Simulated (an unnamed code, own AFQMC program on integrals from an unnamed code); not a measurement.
Atomization energy of CH4AlFS, singlet, worked out

```xyz
8

C    -0.1457    1.3582   -0.1836
Al    0.3244   -0.4962    0.1050
F     1.9003   -0.9409    0.4312
S    -1.1144   -2.1322    0.0294
H    -1.2287    1.4959   -0.3256
H     0.1704    1.9792    0.6703
H     0.3675    1.7537   -1.0755
H    -0.1816   -3.0748    0.2931
```

Basis def2-TZVP. Noble-gas cores (and the filled d shells of Ga–Kr and In–Xe) are frozen. The unnamed code and our own AFQMC program on the same integrals; the CISD trial comes from CCSD amplitudes, and released means the phaseless constraint is let go. Error bars are statistical, one sigma.

Total energies in eV. CBS is CCSD(T) at the limit of def2-TZVPP/QZVPP (extrapolated itself); the highest rung of each member is named.

Cautions: CH₄AlFS (singlet): the released value is read at 0.90 1/Eh with a noise of 16 meV, more than in the cases checked (meV from the phaseless value at times in 1/Eh: -2 ± 12 at 0.21, 0 ± 13 at 0.42, -8 ± 15 at 0.63, 12 ± 16 at 0.90).

| member | count | CCSD(T)/def2-TZVP | highest rung in def2-TZVP | which | CCSD(T)/CBS |
| --- | --- | --- | --- | --- | --- |
| C (triplet) | +1 | -1028.0742 | -1028.0883 | FCI | -1028.3149 |
| Al (doublet) | +1 | -6583.1374 | -6583.1503 | FCI | -6583.4221 |
| F (doublet) | +1 | -2710.9359 | -2710.9439 | CCSDTQ | -2712.1062 |
| S (triplet) | +1 | -10820.4642 | -10820.4900 | FCI | -10821.3785 |
| H (doublet) | +4 | -13.6005 | -13.6005 | FCI | -13.6059 |
| CH₄AlFS, singlet | -1 | -21225.8512 | -21225.9097 ± 0.0158 | released AFQMC | -21229.6807 |

**Question.** Work out the best estimate of the atomization energy: the CCSD(T)/CBS difference plus the step from CCSD(T) to the highest rung.

**Answer.** Sums with the counts: CCSD(T)/CBS 30.0354 eV, highest rung 28.8352 eV, CCSD(T)/def2-TZVP 28.8375 eV. The step is 28.8352 − 28.8375 = -0.0023 eV, so the best estimate is 30.0354 + (-0.0023) = 30.0331 eV = 2897.8 kJ/mol, with sampling noise 0.016 eV. The step is under twice that noise, so its sign is open. The basis set is worth 1.198 eV of it. Zero-point, core-correlation and spin–orbit terms aren't in it. Past Ne the Hartree–Fock part of each CBS total tends to overshoot, since the cores don't follow the formula; that largely cancels in the difference.

Best estimates are given only where the step beyond CCSD(T) is under 0.3 eV and no member's determinant is very poor (T1 over 0.05, or 0.07 for open shells, ⟨S²⟩ too high by 0.3, two states mixed), so the hardest cases are missing from such tables.

CCSDT and higher add their correlation energy to the determinant of the CCSD(T) run, since their own runs factorise the integrals more tightly (a shift of under 2 meV). Each member of a difference takes its own highest rung, so a best estimate needn't equal the limit plus the step of one row. Released energies are given only where the last usable release times agree within the noise; a slower fall can still hide under it.

Run times (inputs of 8 atoms), on AMD EPYC 7R13 (Zen 3): PBE/def2-TZVP in the unnamed code, 4.1 s on one thread; CCSD(T)/def2-TZVP in the unnamed code, 4.4 s on one NVIDIA H100 GPU, with one thread. The times give a sense of scale, and aren't a controlled comparison. The hosts and some GPUs were shared with other jobs. The unnamed code was a development build.
